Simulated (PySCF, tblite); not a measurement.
# C5H12: changes of charge

Aim: compute the changes of charge of C5H12 (`CCCCC`).

Programs: tblite 0.8.0 and PySCF 2.14.0, with routines of our own; each step states its level. All values are computed. Atoms count from 0.

### Step 1. The system as given

17 atoms, charge 0, multiplicity 1; geometry from: start built from the parent or by distance geometry.

### Step 2. Geometry optimisation with GFN2-xTB

What the job is given:

```
{"job": {"kind": "relax", "xc": "GFN2-xTB", "basis": "xTB"}, "charge": 0, "multiplicity": 1}
C     -2.503300    -0.291800     0.300200
C     -1.237000     0.441900     0.631800
C      0.001800    -0.260500     0.025800
C      1.279700     0.487400     0.355600
C      2.486000    -0.210500    -0.239400
H     -3.383100     0.220100     0.759000
H     -2.679300    -0.295200    -0.788400
H     -2.492000    -1.310300     0.670400
H     -1.278900     1.465200     0.308800
H     -1.121900     0.456600     1.750100
H      0.032100    -1.296800     0.360400
H     -0.144700    -0.287000    -1.067400
H      1.223200     1.514100     0.046500
H      1.417100     0.497100     1.455900
H      2.400900    -0.203900    -1.341900
H      3.399700     0.330500     0.036000
H      2.585800    -1.232900     0.103400
```

The run is started by

```bash
OMP_NUM_THREADS=1 python redox_run.py task.json out
```

This one command runs all jobs of the session in turn.

Log:

```text
step      E/eV     max force
  0    -457.85689    1.697
  1    -457.94018    0.236
  2    -457.94461    0.150
  3    -457.94907    0.105
  4    -457.95054    0.092
  5    -457.95170    0.051
  6    -457.95211    0.038
  7    -457.95234    0.034
  8    -457.95246    0.026
  9    -457.95255    0.018
 10    -457.95260    0.017
 11    -457.95264    0.013
 12    -457.95267    0.013
 13    -457.95270    0.014
 14    -457.95272    0.014
 15    -457.95274    0.009
```

Relaxation path:

| step | energy from step 0 (eV) | largest force (eV/Å) |
| --- | --- | --- |
| 0 | 0.0000 | 1.6970 |
| 1 | -0.0833 | 0.2358 |
| 2 | -0.0877 | 0.1499 |
| 3 | -0.0922 | 0.1052 |
| 4 | -0.0936 | 0.0923 |
| 5 | -0.0948 | 0.0514 |
| 6 | -0.0952 | 0.0383 |
| 7 | -0.0954 | 0.0344 |
| 8 | -0.0956 | 0.0256 |
| 9 | -0.0957 | 0.0178 |
| 10 | -0.0957 | 0.0166 |
| 11 | -0.0957 | 0.0132 |
| 12 | -0.0958 | 0.0135 |
| 13 | -0.0958 | 0.0143 |
| 14 | -0.0958 | 0.0136 |
| 15 | -0.0958 | 0.0094 |

Close pairs (by a distance rule), those that changed most:

| bond | before (Å) | after (Å) | change (Å) |
| --- | --- | --- | --- |
| C1–H9 | 1.124 | 1.093 | -0.032 |
| C0–H5 | 1.117 | 1.088 | -0.029 |
| C0–C1 | 1.501 | 1.524 | +0.023 |
| C1–C2 | 1.548 | 1.527 | -0.021 |
| C3–H12 | 1.074 | 1.092 | +0.019 |
| C1–H8 | 1.074 | 1.093 | +0.019 |
| C4–H14 | 1.106 | 1.088 | -0.018 |
| C3–H13 | 1.109 | 1.092 | -0.016 |

The end geometry stands in the next job.

### Step 3. Vibrational analysis with GFN2-xTB

What the job is given:

```
{"job": {"kind": "ir", "xc": "GFN2-xTB", "basis": "xTB"}, "charge": 0, "multiplicity": 1}
C     -2.528856    -0.286952     0.300161
C     -1.232061     0.432114     0.650744
C     -0.015776    -0.246654     0.026002
C      1.283843     0.472888     0.376860
C      2.498080    -0.201677    -0.249274
H     -3.380530     0.214003     0.754902
H     -2.675940    -0.303157    -0.777762
H     -2.504302    -1.314393     0.657502
H     -1.285109     1.466269     0.302279
H     -1.111945     0.456712     1.736498
H      0.038446    -1.280642     0.374972
H     -0.133413    -0.271131    -1.060053
H      1.226026     1.507700     0.031507
H      1.400125     0.494507     1.462856
H      2.413041    -0.210298    -1.333910
H      3.411071     0.325172     0.019047
H      2.583305    -1.230400     0.094407
```

Log:

```text
mode    cm-1     km/mol
  1      99.5      0.00
  2     102.6      0.01
  3     183.5      0.23
  4     231.3      0.00
  5     236.1      0.00
  6     399.7      0.02
  7     401.5      0.04
  8     771.3     11.91
  9     805.2      0.00
 10     893.6      3.38
 11     915.9      2.96
 12     975.2      6.38
 13     990.1      0.00
 14    1066.4      1.50
 15    1104.1      0.07
 16    1118.2      1.30
 17    1154.9      2.39
 18    1201.6      0.81
 19    1240.0      0.00
 20    1277.9      1.09
 21    1284.1      0.00
 22    1285.8      0.03
 23    1345.9      0.09
 24    1378.8      1.27
 25    1415.7      1.17
 26    1417.3      0.42
 27    1496.7      0.25
 28    1498.3      0.17
 29    1502.7      0.17
 30    1505.4      4.73
 31    1505.4      0.07
 32    1507.7      1.11
 33    1508.3      1.48
 34    2956.2      0.79
 35    2963.4      0.42
 36    2975.1    134.68
 37    2975.7      0.86
 38    2977.2      2.81
 39    2986.0    104.20
 40    3028.5     13.86
 41    3029.7    104.67
 42    3030.0     27.92
 43    3031.7    101.06
 44    3036.2     49.69
 45    3036.9     16.24
ZPE 417.779  H(298)-E 438.898  G(298)-E 340.200 kJ/mol  S 331.04 J/(mol K)
```

Which atoms move in the most intense modes:

| cm⁻¹ | km/mol | atoms |
| --- | --- | --- |
| 2975 | 134.7 | H11 24 %, H12 20 %, H10 13 %, H9 12 % |
| 2986 | 104.2 | H13 21 %, H12 21 %, H8 15 %, H9 14 % |
| 3028 | 13.9 | H7 43 %, H6 30 % |
| 3030 | 104.7 | H14 45 %, H16 26 %, H7 14 % |
| 3030 | 27.9 | H6 25 %, H5 23 %, H15 18 %, H16 17 % |
| 3032 | 101.1 | H15 32 %, H5 16 %, H14 12 %, H16 11 % |
| 3036 | 49.7 | H5 45 %, H6 20 %, H7 17 % |
| 3037 | 16.2 | H15 36 %, H16 26 %, H14 22 % |

### Step 4. Geometry optimisation at PBE0-D3(BJ)/def2-SVP

The job, as its differences from that of step 3:

```diff
@@ -1,2 +1,2 @@
-{"job": {"kind": "ir", "xc": "GFN2-xTB", "basis": "xTB"}, "charge": 0, "multiplicity": 1}
+{"job": {"xc": "PBE0", "basis": "def2-SVP", "d3": "d3bj", "grid": 1, "kind": "geom"}, "charge": 0, "multiplicity": 1}
 C     -2.528856    -0.286952     0.300161
```

Log:

```text
step   0  E = -197.38490597  max force = 0.016904
step   1  E = -197.38675029  max force = 0.002815
step   2  E = -197.38678014  max force = 0.000099
step   3  E = -197.38677623  max force = 0.000058
step   4  E = -197.38677982  max force = 0.000037
optimisation converged
```

Run time: 27 s. Hardware: 1 thread of Arm Neoverse V1, shared host; peak memory 0.5 GiB.

Relaxation path:

| step | energy from step 0 (eV) | largest force component (eV/Å) |
| --- | --- | --- |
| 0 | 0.0000 | 0.8692 |
| 1 | -0.0502 | 0.1448 |
| 2 | -0.0510 | 0.0051 |
| 3 | -0.0509 | 0.0030 |
| 4 | -0.0510 | 0.0019 |

Close pairs (by a distance rule), those that changed most:

| bond | before (Å) | after (Å) | change (Å) |
| --- | --- | --- | --- |
| C4–H16 | 1.088 | 1.102 | +0.014 |
| C4–H14 | 1.088 | 1.102 | +0.014 |
| C0–H6 | 1.088 | 1.102 | +0.014 |
| C0–H7 | 1.088 | 1.102 | +0.014 |
| C2–H10 | 1.093 | 1.106 | +0.013 |
| C2–H11 | 1.093 | 1.106 | +0.013 |
| C4–H15 | 1.088 | 1.101 | +0.013 |
| C0–H5 | 1.088 | 1.101 | +0.013 |

The end geometry stands in the next job.

| at the end point | value |
| --- | --- |
| point group (found at 0.08 Å tolerance) | C2v |
| rotational constants (GHz, main isotopes) | 17.113, 1.945, 1.846 |
| dipole moment (D) | 0.05 |

### Step 5. Single point (C₅H₁₂): PBE0-D3(BJ)/ma-def2-TZVP

Geometry: PBE0-D3(BJ)/def2-SVP.

What the job is given:

```
{"job": {"kind": "sp", "xc": "PBE0", "basis": "ma-def2-TZVP", "d3": "d3bj", "grid": 2}, "charge": 0, "multiplicity": 1}
C     -2.545717    -0.271798     0.301006
C     -1.241238     0.429023     0.645226
C     -0.015803    -0.234529     0.032399
C      1.295950     0.459480     0.372411
C      2.513352    -0.209373    -0.245171
H     -3.412029     0.230893     0.757417
H     -2.710877    -0.295516    -0.788394
H     -2.543246    -1.315887     0.653922
H     -1.286356     1.481489     0.312770
H     -1.119731     0.469103     1.742440
H      0.032419    -1.288504     0.363603
H     -0.133372    -0.274741    -1.066434
H      1.243832     1.512431     0.042491
H      1.410377     0.497740     1.470444
H      2.443715    -0.228561    -1.344900
H      3.444577     0.314457     0.019365
H      2.611054    -1.253222     0.094596
```

Log:

```text
coarse grid: 12872 points
cycle   1  E = -197.5560258896  dE =  1.274e-01  |g| = 4.252e-01  |ddm| = 2.757e+00
cycle   2  E = -197.5423637862  dE =  1.366e-02  |g| = 4.912e-01  |ddm| = 7.616e-01
cycle   3  E = -197.6062319705  dE = -6.387e-02  |g| = 2.214e-02  |ddm| = 4.287e-01
cycle   4  E = -197.6062958572  dE = -6.389e-05  |g| = 1.535e-02  |ddm| = 3.568e-02
cycle   5  E = -197.6063512440  dE = -5.539e-05  |g| = 3.320e-03  |ddm| = 1.313e-02
cycle   6  E = -197.6063537783  dE = -2.534e-06  |g| = 4.393e-04  |ddm| = 3.243e-03
final grid: 120504 points
cycle   7  E = -197.5945291882  dE = -7.601e-05  |g| = 8.469e-03  |ddm| = 1.407e-01
cycle   8  E = -197.5945233860  dE =  5.802e-06  |g| = 9.657e-03  |ddm| = 1.612e-02
cycle   9  E = -197.5945474308  dE = -2.404e-05  |g| = 3.330e-04  |ddm| = 7.291e-03
cycle  10  E = -197.5945474499  dE = -1.913e-08  |g| = 2.045e-04  |ddm| = 7.068e-04
cycle  11  E = -197.5945474599  dE = -9.956e-09  |g| = 4.155e-05  |ddm| = 1.645e-04
converged SCF energy = -197.5945474599
```

It took 11 s on 1 thread of Arm Neoverse V1, shared host; peak memory 0.71 GiB.

### Step 6. Single point (C₅H₁₂+ (doublet)): PBE0-D3(BJ)/ma-def2-TZVP

Geometry: PBE0-D3(BJ)/def2-SVP, that of another charge or spin state.

The job, as its differences from that of step 5:

```diff
@@ -1,2 +1,2 @@
-{"job": {"kind": "sp", "xc": "PBE0", "basis": "ma-def2-TZVP", "d3": "d3bj", "grid": 2}, "charge": 0, "multiplicity": 1}
+{"job": {"kind": "sp", "xc": "PBE0", "basis": "ma-def2-TZVP", "d3": "d3bj", "grid": 2}, "charge": 1, "multiplicity": 2}
 C     -2.545717    -0.271798     0.301006
```

Log:

```text
final grid: 120504 points
cycle   1  E = -197.1966601276  dE = -2.362e-10  |g| = 7.468e-06  |ddm| = 2.625e-05
converged SCF energy = -197.1966601276
```

Wall time 1.7 min (1 thread of Arm Neoverse V1, shared host); peak memory 0.75 GiB.

### Step 7. Optimising the geometry with GFN2-xTB

This step treats C5H12+ (doublet).

What the job is given:

```
{"job": {"kind": "relax", "xc": "GFN2-xTB", "basis": "xTB"}, "charge": 1, "multiplicity": 2}
C     -2.529500    -0.277900     0.295700
C     -1.252000     0.437700     0.622200
C      0.001600    -0.242100     0.035600
C      1.293500     0.474100     0.351800
C      2.510100    -0.213200    -0.233800
H     -3.423000     0.229200     0.748600
H     -2.710500    -0.289700    -0.799400
H     -2.531800    -1.306900     0.658900
H     -1.277300     1.474700     0.311500
H     -1.129100     0.466400     1.747700
H      0.025500    -1.292500     0.356700
H     -0.141800    -0.281500    -1.066600
H      1.232700     1.514800     0.059100
H      1.417800     0.495800     1.461600
H      2.436200    -0.211600    -1.344400
H      3.438200     0.316400     0.040400
H      2.612300    -1.247000     0.097600
```

Log:

```text
step      E/eV     max force
  0    -443.93725    1.197
  1    -444.01470    0.383
  2    -444.03010    0.269
  3    -444.03861    0.210
  4    -444.04413    0.145
  5    -444.04706    0.123
  6    -444.05006    0.128
  7    -444.05190    0.097
  8    -444.05270    0.052
  9    -444.05313    0.049
 10    -444.05361    0.057
 11    -444.05417    0.067
 12    -444.05461    0.063
 13    -444.05484    0.046
 14    -444.05497    0.032
 15    -444.05509    0.026
 16    -444.05518    0.020
 17    -444.05522    0.012
 18    -444.05524    0.008
 19    -444.02053    0.759
 20    -444.04646    0.357
 21    -444.05590    0.235
 22    -444.05730    0.123
 23    -444.05796    0.044
 24    -444.05805    0.026
 25    -444.05812    0.017
 26    -444.05818    0.028
 27    -444.05824    0.024
 28    -444.05826    0.015
 29    -444.05828    0.010
 30    -444.05829    0.010
 31    -444.05830    0.009
```

Step by step: (the energy doesn't fall at every step)

| step | energy from step 0 (eV) | largest force (eV/Å) |
| --- | --- | --- |
| 0 | 0.0000 | 1.1971 |
| 1 | -0.0774 | 0.3828 |
| 2 | -0.0928 | 0.2688 |
| 3 | -0.1014 | 0.2098 |
| 4 | -0.1069 | 0.1453 |
| 5 | -0.1098 | 0.1226 |
| 6 | -0.1128 | 0.1279 |
| 7 | -0.1146 | 0.0972 |
| 8 | -0.1155 | 0.0516 |
| 9 | -0.1159 | 0.0486 |
| 10 | -0.1164 | 0.0569 |
| 11 | -0.1169 | 0.0667 |
| 12 | -0.1174 | 0.0627 |
| 13 | -0.1176 | 0.0465 |
| 14 | -0.1177 | 0.0322 |
| 15 | -0.1178 | 0.0255 |
| 16 | -0.1179 | 0.0203 |
| 17 | -0.1180 | 0.0124 |
| 18 | -0.1180 | 0.0082 |
| 19 | -0.0833 | 0.7591 |
| 20 | -0.1092 | 0.3567 |
| 21 | -0.1187 | 0.2352 |
| 22 | -0.1200 | 0.1227 |
| 23 | -0.1207 | 0.0442 |
| 24 | -0.1208 | 0.0260 |
| 25 | -0.1209 | 0.0170 |
| 26 | -0.1209 | 0.0283 |
| 27 | -0.1210 | 0.0235 |
| 28 | -0.1210 | 0.0147 |
| 29 | -0.1210 | 0.0104 |
| 30 | -0.1210 | 0.0105 |
| 31 | -0.1210 | 0.0089 |

Close pairs (by a distance rule), those that changed most:

| bond | before (Å) | after (Å) | change (Å) |
| --- | --- | --- | --- |
| C0–H5 | 1.123 | 1.087 | -0.036 |
| C1–H9 | 1.133 | 1.100 | -0.032 |
| C1–C2 | 1.542 | 1.510 | -0.032 |
| C4–H14 | 1.113 | 1.094 | -0.019 |
| C1–H8 | 1.083 | 1.102 | +0.019 |
| C0–H6 | 1.110 | 1.091 | -0.019 |
| C3–H12 | 1.083 | 1.100 | +0.017 |
| C4–H15 | 1.103 | 1.087 | -0.016 |

The next job starts from the end point, and lists it.

### Step 8. Vibrational analysis with GFN2-xTB

What the job is given:

```
{"job": {"kind": "ir", "xc": "GFN2-xTB", "basis": "xTB"}, "charge": 1, "multiplicity": 2}
C     -2.549404    -0.288097     0.317824
C     -1.258264     0.441324     0.592446
C     -0.014828    -0.219151     0.045515
C      1.307045     0.421129     0.398451
C      2.516146    -0.189824    -0.264254
H     -3.399941     0.298073     0.656045
H     -2.668864    -0.517231    -0.742200
H     -2.592882    -1.249875     0.836451
H     -1.339093     1.462464     0.186145
H     -1.172699     0.616240     1.675154
H     -0.005767    -1.274911     0.357206
H     -0.091693    -0.294942    -1.050089
H      1.295547     1.501732     0.194397
H      1.449456     0.380353     1.490641
H      2.531889     0.005449    -1.340477
H      3.431094     0.230541     0.145759
H      2.535348    -1.274893    -0.157013
```

Log:

```text
mode    cm-1     km/mol
  1     -43.5      0.38
  2      84.4      2.26
  3     112.5     13.24
  4     134.0      4.83
  5     199.1      0.12
  6     410.7     54.58
  7     411.2      2.12
  8     623.8     84.13
  9     655.4     20.39
 10     670.9      0.19
 11     894.9     17.04
 12     902.8      0.19
 13     944.9      1.66
 14     951.9     14.55
 15     975.1     16.63
 16    1046.0    179.31
 17    1052.5      1.82
 18    1112.7     25.98
 19    1115.9      2.08
 20    1126.7     17.47
 21    1140.6      2.46
 22    1228.4    114.86
 23    1285.8      0.81
 24    1299.1    624.23
 25    1307.0      5.95
 26    1336.2     75.96
 27    1341.5     18.35
 28    1358.6    535.18
 29    1368.2    253.57
 30    1380.7     85.32
 31    1400.7      8.68
 32    1433.6      8.41
 33    1436.3     10.24
 34    2829.9      2.91
 35    2835.5     18.40
 36    2848.4     31.62
 37    2885.8    152.92
 38    2889.7      0.67
 39    2900.0      3.89
 40    2951.0     72.78
 41    2954.7     34.26
 42    2997.7    109.61
 43    3004.5     61.69
 44    3052.7     15.54
 45    3057.3     14.31
ZPE 394.726  H(298)-E 417.938  G(298)-E 313.085 kJ/mol  S 351.68 J/(mol K)
```

The strongest bands and the atoms that carry them (share of the mass-weighted mode):

| cm⁻¹ | km/mol | atoms |
| --- | --- | --- |
| 1046 | 179.3 | C1 18 %, C3 18 %, C0 14 %, C2 14 % |
| 1228 | 114.9 | H11 19 %, H10 18 % |
| 1299 | 624.2 | H12 25 %, H9 23 %, H13 20 %, H8 19 % |
| 1359 | 535.2 | H15 24 %, H5 24 %, H14 16 %, H7 13 % |
| 1368 | 253.6 | H8 14 %, H13 13 %, H9 13 %, H12 12 % |
| 1381 | 85.3 | H16 18 %, H14 14 %, H6 12 % |
| 2886 | 152.9 | H9 44 %, H12 33 %, H8 12 % |
| 2998 | 109.6 | H6 84 % |

### Step 9. Optimising the geometry at PBE0-D3(BJ)/def2-SVP

This step treats C5H12+ (doublet).

The job, as its differences from that of step 8:

```diff
@@ -1,2 +1,2 @@
-{"job": {"kind": "ir", "xc": "GFN2-xTB", "basis": "xTB"}, "charge": 1, "multiplicity": 2}
+{"job": {"xc": "PBE0", "basis": "def2-SVP", "d3": "d3bj", "grid": 1, "kind": "geom"}, "charge": 1, "multiplicity": 2}
 C     -2.549404    -0.288097     0.317824
```

Log:

```text
step   0  E = -196.99202892  max force = 0.037772
step   1  E = -196.99965057  max force = 0.011905
step   2  E = -197.00105139  max force = 0.003553
step   3  E = -197.00162243  max force = 0.003906
step   4  E = -197.00221683  max force = 0.003892
step   5  E = -197.00255455  max force = 0.003072
step   6  E = -197.00290390  max force = 0.002531
step   7  E = -197.00319668  max force = 0.002813
step   8  E = -197.00361249  max force = 0.004302
step   9  E = -197.00390950  max force = 0.004754
step  10  E = -197.00424445  max force = 0.005905
step  11  E = -197.00483135  max force = 0.012681
step  12  E = -197.00647476  max force = 0.015020
step  13  E = -197.00940176  max force = 0.005538
step  14  E = -197.01044099  max force = 0.007933
step  15  E = -197.01168999  max force = 0.006575
step  16  E = -197.01230493  max force = 0.007178
step  17  E = -197.01333735  max force = 0.006762
step  18  E = -197.01391695  max force = 0.007343
step  19  E = -197.01436213  max force = 0.005761
step  20  E = -197.01493772  max force = 0.004738
step  21  E = -197.01530465  max force = 0.003586
step  22  E = -197.01559447  max force = 0.002632
step  23  E = -197.01568666  max force = 0.001969
step  24  E = -197.01571716  max force = 0.000964
step  25  E = -197.01577126  max force = 0.000724
step  26  E = -197.01576915  max force = 0.000506
step  27  E = -197.01577346  max force = 0.000440
optimisation converged
```

It took 4.3 min on 1 thread of Arm Neoverse V1, shared host; peak memory 0.55 GiB.

Relaxation path:

| step | energy from step 0 (eV) | largest force component (eV/Å) |
| --- | --- | --- |
| 0 | 0.0000 | 1.9423 |
| 1 | -0.2074 | 0.6122 |
| 2 | -0.2455 | 0.1827 |
| 3 | -0.2611 | 0.2009 |
| 4 | -0.2772 | 0.2001 |
| 5 | -0.2864 | 0.1580 |
| 6 | -0.2959 | 0.1301 |
| 7 | -0.3039 | 0.1447 |
| 8 | -0.3152 | 0.2212 |
| 9 | -0.3233 | 0.2445 |
| 10 | -0.3324 | 0.3036 |
| 11 | -0.3484 | 0.6521 |
| 12 | -0.3931 | 0.7724 |
| 13 | -0.4727 | 0.2848 |
| 14 | -0.5010 | 0.4079 |
| 15 | -0.5350 | 0.3381 |
| 16 | -0.5517 | 0.3691 |
| 17 | -0.5798 | 0.3477 |
| 18 | -0.5956 | 0.3776 |
| 19 | -0.6077 | 0.2962 |
| 20 | -0.6234 | 0.2436 |
| 21 | -0.6334 | 0.1844 |
| 22 | -0.6413 | 0.1353 |
| 23 | -0.6438 | 0.1013 |
| 24 | -0.6446 | 0.0496 |
| 25 | -0.6461 | 0.0372 |
| 26 | -0.6460 | 0.0260 |
| 27 | -0.6461 | 0.0226 |

Distances of close pairs at the start and the end, largest changes first:

| bond | before (Å) | after (Å) | change (Å) |
| --- | --- | --- | --- |
| C1–C2 | 1.510 | 1.629 | +0.119 |
| C3–H13 | 1.102 | 1.136 | +0.034 |
| C2–C3 | 1.511 | 1.536 | +0.026 |
| C0–C1 | 1.508 | 1.483 | -0.026 |
| C0–H5 | 1.087 | 1.110 | +0.023 |
| C4–H15 | 1.087 | 1.105 | +0.018 |
| C1–H8 | 1.102 | 1.119 | +0.017 |
| C3–C4 | 1.508 | 1.492 | -0.016 |

The next job starts from the end point, and lists it.

| at the end point | value |
| --- | --- |
| rotational constants (GHz, main isotopes) | 7.613, 2.928, 2.599 |
| ⟨S²⟩ | 0.753 |

### Step 10. Single point (C5H12): PBE0-D3(BJ)/ma-def2-TZVP

Geometry: PBE0-D3(BJ)/def2-SVP, that of another charge or spin state.

What the job is given:

```
{"job": {"kind": "sp", "xc": "PBE0", "basis": "ma-def2-TZVP", "d3": "d3bj", "grid": 2}, "charge": 0, "multiplicity": 1}
C     -1.801231     0.333902     1.065764
C     -1.187142     0.072177    -0.258109
C      0.000686    -1.037876    -0.367599
C      1.138349    -0.416461     0.456880
C      1.837004     0.809172    -0.028665
H     -2.743861     0.894024     0.895990
H     -2.068523    -0.584080     1.608589
H     -1.190560     0.995175     1.700795
H     -1.846112    -0.546823    -0.916957
H     -0.841013     0.971583    -0.784512
H     -0.371214    -1.981855     0.053067
H      0.264929    -1.163619    -1.425992
H      0.898265    -0.397118     1.528859
H      1.788593    -1.330381     0.276183
H      1.277473     1.724646     0.233965
H      2.805754     0.914392     0.491932
H      2.031922     0.790267    -1.110297
```

Log:

```text
coarse grid: 12872 points
cycle   1  E = -197.5174957868  dE =  1.345e-01  |g| = 4.355e-01  |ddm| = 2.674e+00
cycle   2  E = -197.4947274701  dE =  2.277e-02  |g| = 5.349e-01  |ddm| = 8.978e-01
cycle   3  E = -197.5696420311  dE = -7.491e-02  |g| = 3.871e-02  |ddm| = 5.272e-01
cycle   4  E = -197.5699057496  dE = -2.637e-04  |g| = 2.052e-02  |ddm| = 6.383e-02
cycle   5  E = -197.5700019691  dE = -9.622e-05  |g| = 4.353e-03  |ddm| = 1.915e-02
cycle   6  E = -197.5700061552  dE = -4.186e-06  |g| = 8.606e-04  |ddm| = 4.008e-03
final grid: 120504 points
cycle   7  E = -197.5576904737  dE = -8.447e-05  |g| = 8.436e-03  |ddm| = 1.325e-01
cycle   8  E = -197.5576828010  dE =  7.673e-06  |g| = 9.967e-03  |ddm| = 1.743e-02
cycle   9  E = -197.5577082441  dE = -2.544e-05  |g| = 6.643e-04  |ddm| = 8.564e-03
cycle  10  E = -197.5577083410  dE = -9.683e-08  |g| = 2.388e-04  |ddm| = 1.070e-03
cycle  11  E = -197.5577083536  dE = -1.262e-08  |g| = 6.384e-05  |ddm| = 2.478e-04
cycle  12  E = -197.5577083545  dE = -9.086e-10  |g| = 1.378e-05  |ddm| = 7.059e-05
converged SCF energy = -197.5577083545
```

Run time: 13 s. Hardware: 1 thread of Arm Neoverse V1, shared host; peak memory 0.69 GiB.

### Step 11. Single point (C₅H₁₂+ (doublet)): PBE0-D3(BJ)/ma-def2-TZVP

Geometry: PBE0-D3(BJ)/def2-SVP.

The job, as its differences from that of step 10:

```diff
@@ -1,2 +1,2 @@
-{"job": {"kind": "sp", "xc": "PBE0", "basis": "ma-def2-TZVP", "d3": "d3bj", "grid": 2}, "charge": 0, "multiplicity": 1}
+{"job": {"kind": "sp", "xc": "PBE0", "basis": "ma-def2-TZVP", "d3": "d3bj", "grid": 2}, "charge": 1, "multiplicity": 2}
 C     -1.801231     0.333902     1.065764
```

Log:

```text
final grid: 120504 points
cycle   1  E = -197.1608543652  dE =  2.176e-02  |g| = 3.460e-01  |ddm| = 5.852e-01
cycle   2  E = -197.1095364733  dE =  5.132e-02  |g| = 4.655e-01  |ddm| = 5.847e-01
cycle   3  E = -197.2247488941  dE = -1.152e-01  |g| = 2.095e-02  |ddm| = 3.527e-01
cycle   4  E = -197.2249290680  dE = -1.802e-04  |g| = 1.350e-02  |ddm| = 3.047e-02
cycle   5  E = -197.2250245724  dE = -9.550e-05  |g| = 4.015e-03  |ddm| = 1.281e-02
cycle   6  E = -197.2250345988  dE = -1.003e-05  |g| = 1.622e-03  |ddm| = 4.666e-03
cycle   7  E = -197.2250364822  dE = -1.883e-06  |g| = 7.086e-04  |ddm| = 2.156e-03
cycle   8  E = -197.2250368115  dE = -3.293e-07  |g| = 1.617e-04  |ddm| = 9.403e-04
cycle   9  E = -197.2250368320  dE = -2.051e-08  |g| = 3.474e-05  |ddm| = 2.695e-04
cycle  10  E = -197.2250368336  dE = -1.527e-09  |g| = 1.349e-05  |ddm| = 7.630e-05
converged SCF energy = -197.2250368336
```

Wall time 25 s (1 thread of Arm Neoverse V1, shared host); peak memory 0.75 GiB.

[end of part 1 of 4]
